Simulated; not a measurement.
We consider rock-salt VC, described by PBE (plane waves, PAW).

Input file:

Input:
```yaml
crystal:
  lattice:
    - [0.0, 2.1048135284, 2.1048135284]
    - [2.1048135284, 0.0, 2.1048135284]
    - [2.1048135284, 2.1048135284, 0.0]
  atoms:
    - { symbol: V, position: [0.0, 0.0, 0.0] }
    - { symbol: C, position: [0.5, 0.5, 0.5] }
basis:
  ecutwfc: 520
  ecutrho_ratio: 4
  xc_grid: 2
kpoints:
  mp_grid: { grid: [22, 22, 22] }
hamiltonian:
  xc: pbe
  dispersion: none
  pseudopotentials: { kind: paw }
scf:
  occupations: { method: fermi_dirac, width: 0.05 }
  convergence: { dr2_threshold: 0.0000000002 }
output:
  forces: true
  stress: true
  eigenvalues: true
```

Q: How many irreducible k-points, plane waves at Γ does the program set up, and what pressure does the run end with?

A: 328 irreducible k-points, 531 plane waves at Γ; P = -11.05 GPa, so the cell is stretched on average and its volume would shrink at this level.

Excerpt of the program's output:

```
Crystal: 2 atoms, lattice volume = 18.650 Å³
Basis set: ecut = 520 eV, 531 PW (Γ), exchange–correlation on 48×48×48 points (8 copies of the dense FFT grid, shifted against one another)
Bands: 13, of which v1, the nominal top of the filled ones, is band 9 counted from 1 (8 counted from 0)
Symmetry: 48 space group operations
Space group: Fm-3m (ITA 225), of the structure as read, at distance tolerance 2.7e-5 Å
k-points: 328 of 10648
Functional: x = pbe(κ = 0.804, μ = 0.2195149727645171), c = pbe(β = 0.06672455060314922)
SCF iter   1: F=—  HF=-3164.207842 eV  |F-HF|=—  |Δ(HF+E_count)|=         —  Δρ=2.77e-3  dr2=9.80e-4
SCF iter   2: F=—  HF=-3164.207954 eV  |F-HF|=—  |Δ(HF+E_count)|=   1.12e-4  Δρ=1.63e-3  dr2=3.88e-4
  ...
SCF iter   5: F=—  HF=-3164.208037 eV  |F-HF|=—  |Δ(HF+E_count)|=   3.80e-6  Δρ=4.99e-6  dr2=7.60e-10
SCF iter   6: F=-3164.208037 eV  HF=-3164.208037 eV  |F-HF|=5.59e-11  |Δ(HF+E_count)|=   3.19e-9  Δρ=7.54e-7  dr2=2.74e-11
SCF 1 converged in 6 iterations: F = -3164.208037 eV  dr2 = 2.74e-11
SCF converged after 6 iterations
Free energy (F): -3164.208037 eV
Internal energy: -3164.198590 eV  (E = F + TS)
E sigma→0 (E₀):  -3164.203313 eV
Fermi energy:    16.627535 eV
--- Forces (eV/Å), atoms counted from 1 ---
  atom   1  V     -0.00000000     0.00000000     0.00000000
  atom   2  C      0.00000000    -0.00000000     0.00000000
--- Stress (GPa, compression-positive) ---
      -11.046007       0.000000      -0.000000
       -0.000000     -11.046007       0.000000
        0.000000       0.000000     -11.046007
  P = ⅓ Tr σ = -11.0460 GPa (-110.460 kbar)
```

The cell is one volume of an energy–volume scan, off the minimum.

Computing time: around 5 core-seconds (rough).

The program is a quantum-chemistry and plane-wave code.
